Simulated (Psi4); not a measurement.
**BNH3Cl (SMILES NBCl) at MP3/aug-cc-pVDZ**

Aim: the vertical singlet–triplet gap of BNH3Cl at MP3/aug-cc-pVDZ, from 2 runs. 

The calculation is run with Psi4 1.11.

### Step 1. Starting point

BNH3Cl: 6 atoms, total charge 0, spin state singlet. As SMILES, `NBCl`. The shape is that of a PBE0-D4/def2-TZVP optimisation.

Bond lengths: N1–B2 1.383 Å, B2–Cl3 1.768 Å, N1–H4 1.005 Å, N1–H5 1.006 Å, B2–H6 1.191 Å. Angles: N1–B2–Cl3 119.7°, N1–B2–H6 121.5°, Cl3–B2–H6 118.8°, B2–N1–H4 122.2°, B2–N1–H5 123.2°, H4–N1–H5 114.7°.

### Step 2. The energy at MP3/aug-cc-pVDZ

bclh3n.json reads:

```json
{
 "schema_name": "qcschema_input",
 "schema_version": 1,
 "molecule": {
  "schema_name": "qcschema_molecule",
  "schema_version": 2,
  "symbols": ["N", "B", "Cl", "H", "H", "H"],
  "geometry": [-0.74757565, -0.01473986, -1.24343979, 0.69844278, -0.30027748, 0.91406053, 1.00136587, 2.24745128, 3.05379742, -0.96716183, -1.41597179, -2.50691068, -1.66031337, 1.59587371, -1.67845474, 1.75517762, -2.23346731, 1.37401987],
  "molecular_charge": 0,
  "molecular_multiplicity": 1,
  "fix_symmetry": "c1"
 },
 "driver": "energy",
 "model": {
  "method": "mp3",
  "basis": "aug-cc-pVDZ"
 },
 "keywords": {
  "puream": true,
  "e_convergence": 1e-09,
  "d_convergence": 1e-08,
  "scf_type": "pk",
  "num_frozen_docc": 7,
  "mp_type": "conv"
 }
}
```

The run is started by

```bash
psi4 --qcschema bclh3n.json -n 1 --memory 2200MB
```

stdout:

```text
[...]
  Running in c1 symmetry.
[...]
  Nuclear repulsion =   85.398153575896458
[...]
  Multiplicity = 1
[...]
  Nalpha       = 16
  Nbeta        = 16
[...]
    Number of basis functions: 100
[...]
   @RHF iter   1:  -540.38873836838661   -5.84738e-01   4.57347e-03 DIIS/ADIIS
[...]
   @RHF iter  11:  -540.48943091358251   -7.27596e-12   7.05143e-09 DIIS
[...]
    Orbital Energies [Eh]
    ---------------------
    Doubly Occupied:
       1A   -104.816400     2A    -15.578863     3A    -10.544901
       4A     -8.012154     5A     -8.009895     6A     -8.009627
       7A     -7.656211     8A     -1.189275     9A     -1.090687
      10A     -0.730935    11A     -0.704366    12A     -0.594584
      13A     -0.515737    14A     -0.495222    15A     -0.441441
      16A     -0.430529
[...]
  @RHF Final Energy:  -540.48943091358251
   => Energetics <=
    Nuclear Repulsion Energy =             85.3981535758964583
    One-Electron Energy =                -914.1335150994295873
    Two-Electron Energy =                 288.2459306099505625
    Total Energy =                       -540.4894309135825097
[...]
 Multipole Moments:
 ------------------------------------------------------------------------------------
     Multipole            Electronic (a.u.)      Nuclear  (a.u.)        Total (a.u.)
 ------------------------------------------------------------------------------------
 L = 1.  Multiply by 2.5417464519 to convert [e a0] to [Debye]
 Dipole X            :          1.1015390           -1.5168329           -0.4152939
 Dipole Y            :          2.1661482           -2.5325794           -0.3664312
 Dipole Z            :          3.1866408           -4.0964306           -0.9097898
 Magnitude           :                                                    1.0651095
[...]
	SCS-MP2 Total Energy (a.u.)        :  -540.89676336982336
	SOS-MP2 Total Energy (a.u.)        :  -540.89308734675842
[...]
	SOS-PI-MP2 Total Energy (a.u.)     :  -540.92413784161818
[...]
	MP2 Total Energy (a.u.)            :  -540.90411541595336
[...]
	SCS-MP3 Total Energy (a.u.)        :  -540.90379414867039
[...]
	MP3 Total Energy (a.u.)            :  -540.93223853134157
[...]
```

The result, in JSON:

```text
{
 "driver": "energy",
 "model": {
  "method": "mp3",
  "basis": "aug-cc-pVDZ"
 },
 "success": true,
 "return_result": -540.9322385313416,
 "properties": {
  "calcinfo_nbasis": 100,
  "calcinfo_nmo": 100,
  "calcinfo_nalpha": 16,
  "calcinfo_nbeta": 16,
  "calcinfo_natom": 6,
  "nuclear_repulsion_energy": 85.39815357589646,
  "return_energy": -540.9322385313416,
  "scf_one_electron_energy": -914.1335150994296,
  "scf_two_electron_energy": 288.24593060995056,
  "scf_dipole_moment": [-0.41529392390122677, -0.36643119054527773, -0.9097897550365461],
  "scf_total_energy": -540.4894309135825,
  "scf_iterations": 11,
  "mp2_same_spin_correlation_energy": -0.10417955377400284,
  "mp2_opposite_spin_correlation_energy": -0.3105049485968785,
  "mp2_singles_energy": 0.0,
  "mp2_doubles_energy": -0.4146845023708814,
  "mp2_correlation_energy": -0.41468450237084653,
  "mp2_total_energy": -540.9041154159534
 }
}
```

It took 7.5 s on 1 thread of AMD EPYC 9R45 (Zen 5), shared host; peak memory 0.94 GiB.

### Step 3. The triplet at the same level

bclh3n.xyz reads:

```xyz
6
BClH3N
N     -0.395600    -0.007800    -0.658000
B      0.369600    -0.158900     0.483700
Cl     0.529900     1.189300     1.616000
H     -0.511800    -0.749300    -1.326600
H     -0.878600     0.844500    -0.888200
H      0.928800    -1.181900     0.727100
```

run.py reads:

```python
import psi4

psi4.set_memory('2200 MB')
psi4.set_num_threads(1)
psi4.set_output_file('bclh3n.out', False)

with open('bclh3n.xyz') as f:
    atoms = ''.join(f.readlines()[2:])
geom = psi4.geometry('0 3\n' + atoms + 'symmetry c1')

options = {'basis': 'aug-cc-pVDZ', 'reference': 'uhf', 'puream': True, 'e_convergence': 1e-09, 'd_convergence': 1e-08, 'scf_type': 'pk', 'num_frozen_docc': 7, 'maxiter': 100, 'mp_type': 'conv'}
psi4.set_options(options)

energy_value, wavefunction = psi4.energy('mp3', molecule=geom, return_wfn=True)
print(f'total energy {energy_value:.8f} hartree = {energy_value * 27.211386:.5f} eV')
```

The run is started by

```bash
python run.py
```

bclh3n.out:

```text
[...]
  Running in c1 symmetry.
[...]
  Nuclear repulsion =   85.398153537645072
[...]
  Multiplicity = 3
[...]
  Nalpha       = 17
  Nbeta        = 15
[...]
    Number of basis functions: 100
[...]
   @UHF iter   1:  -540.05650284723868   -2.52503e-01   5.51459e-03 DIIS/ADIIS
[...]
   @UHF iter  20:  -540.22088931017458   -9.54969e-12   9.80257e-09 DIIS
[...]
   @S^2 Observed:                2.016239967E+00
[...]
    Orbital Energies [Eh]
    ---------------------
    Alpha Occupied:
       1A   -104.973801     2A    -15.526437     3A    -10.696908
       4A     -8.181877     5A     -8.158133     6A     -8.157461
       7A     -7.579329     8A     -1.245561     9A     -1.140987
      10A     -0.741497    11A     -0.682399    12A     -0.650882
      13A     -0.598142    14A     -0.594072    15A     -0.501699
      16A     -0.448890    17A     -0.151722
    Alpha Virtual:
      18A      0.034297    19A      0.049305    20A      0.051141
      21A      0.067297    22A      0.075388    23A      0.096869
      24A      0.109308    25A      0.139927    26A      0.146514
[...]
  @UHF Final Energy:  -540.22088931017458
   => Energetics <=
    Nuclear Repulsion Energy =             85.3981535376450722
    One-Electron Energy =                -912.4243647207407548
    Two-Electron Energy =                 286.8053218729211267
    Total Energy =                       -540.2208893101745844
  UHF NO Occupations:
  HONO-2 :   15  A 1.9962634
  HONO-1 :   16  A 1.0000000
  HONO-0 :   17  A 1.0000000
  LUNO+0 :   18  A 0.0037366
  LUNO+1 :   19  A 0.0019715
[...]
 Multipole Moments:
 ------------------------------------------------------------------------------------
     Multipole            Electronic (a.u.)      Nuclear  (a.u.)        Total (a.u.)
 ------------------------------------------------------------------------------------
 L = 1.  Multiply by 2.5417464519 to convert [e a0] to [Debye]
 Dipole X            :          1.2815095           -1.5168329           -0.2353234
 Dipole Y            :          3.5604471           -2.5325794            1.0278677
 Dipole Z            :          4.3801251           -4.0964306            0.2836945
 Magnitude           :                                                    1.0919577
[...]
	SCS-MP2 Total Energy (a.u.)        :  -540.61295659691416
	SOS-MP2 Total Energy (a.u.)        :  -540.60876512779737
[...]
	SOS-PI-MP2 Total Energy (a.u.)     :  -540.63860172915292
[...]
	MP2 Total Energy (a.u.)            :  -540.62133953514763
[...]
	SCS-MP3 Total Energy (a.u.)        :  -540.62097173193320
[...]
	MP3 Total Energy (a.u.)            :  -540.65340007522366
[...]
```

On the terminal:

```text
total energy -540.65340008 hartree = -14711.92836 eV
```

It took 14 s on 1 thread of AMD EPYC 9R45 (Zen 5), shared host; peak memory 1 GiB.

### Step 4. Outcome

At MP3/aug-cc-pVDZ, 7 core orbitals frozen:

| quantity | value |
| --- | --- |
| singlet: total energy | -540.93224 Eh |
| singlet: HOMO energy (Hartree–Fock orbitals) | -11.72 eV |
| singlet: LUMO energy (Hartree–Fock orbitals) | 0.90 eV |
| singlet: HOMO–LUMO gap (Hartree–Fock orbitals) | 12.61 eV |
| singlet: correlation energy (7 core orbitals frozen) | -442.8 mEh |
| triplet: total energy | -540.65340 Eh |
| triplet: HOMO energy (Hartree–Fock orbitals) (highest over α and β) | -4.13 eV |
| triplet: LUMO energy (Hartree–Fock orbitals) (lowest over α and β) | -3.00 eV |
| triplet: correlation energy (7 core orbitals frozen) | -432.5 mEh |
| triplet: ⟨S²⟩ of the reference determinant | 2.016 |
| vertical energy of the triplet above the singlet | 7.588 eV |

At this shape the triplet lies 7.59 eV (175 kcal/mol) above the singlet.
